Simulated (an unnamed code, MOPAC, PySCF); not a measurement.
Dimer: HCl (SMILES Cl) (first 2 atoms) with H2S (SMILES S); geometry from B3LYP-D3(BJ)/def2-TZVP, rigid monomers moved along the line of their centres of mass till H2···S3 is 2.75 Å.
(charge 0, multiplicity 1):
```xyz
5

Cl    -0.235     0.316    -0.702
H     -0.512     0.486     0.557
S     -0.966     0.639     3.260
H      0.328     0.404     3.535
H     -1.281    -0.666     3.323
```

Interaction energies are E(AB) − E(A) − E(B) at the monomers' geometry in the complex; basis-set methods are counterpoise corrected. Rows marked so take none.

Correlated levels freeze the cores. CBS: X⁻³ extrapolation of the correlation energy, Hartree–Fock from the larger set. Rows in 6-311+G**, 6-31G*, LANL2DZ carry no dispersion term and start afresh at each structure (6-31G* with six Cartesian d functions). MP2/6-31G* freezes PySCF's default core. LANL2DZ brings its own core potentials from Na on. The state that PM7 reach isn't checked; PM7 holds dispersion and hydrogen-bond terms.

Programs: the unnamed code with Gaussian orbitals; MOPAC for PM7 (differences of heats of formation); PySCF for 6-311+G** rows, 6-31G* rows, LANL2DZ rows, the dispersion terms. Values without a source in brackets are computed.

Other levels give for the interaction energy: PBE/def2-TZVPPD -146.4; B3LYP/def2-TZVPPD -110.5; B3LYP-D3(BJ)/def2-TZVPPD -156.1; wB97M-V/def2-TZVPPD -133.5; MP2/CBS(aug-cc-pV(T+d)Z, aug-cc-pV(Q+d)Z) + ΔCCSD(T)/aug-cc-pV(T+d)Z -135.5 meV.

Task: What do these common cheap choices give for the same quantity: PM7, HF/6-31G*, BP86/6-31G* (no counterpoise), B3LYP/6-31G* (no counterpoise), B3LYP/6-311+G** (no counterpoise), B3LYP/LANL2DZ (no counterpoise), MP2/6-31G*, MP2/6-31G* (no counterpoise)?

Result: PM7 -73.2; HF/6-31G* -77.5; BP86/6-31G* (no counterpoise) -143.1; B3LYP/6-31G* (no counterpoise) -139.1; B3LYP/6-311+G** (no counterpoise) -132.1; B3LYP/LANL2DZ (no counterpoise) -138.3; MP2/6-31G* -107.1; MP2/6-31G* (no counterpoise) -133.3 meV. They span -143.1 to -73.2 meV.
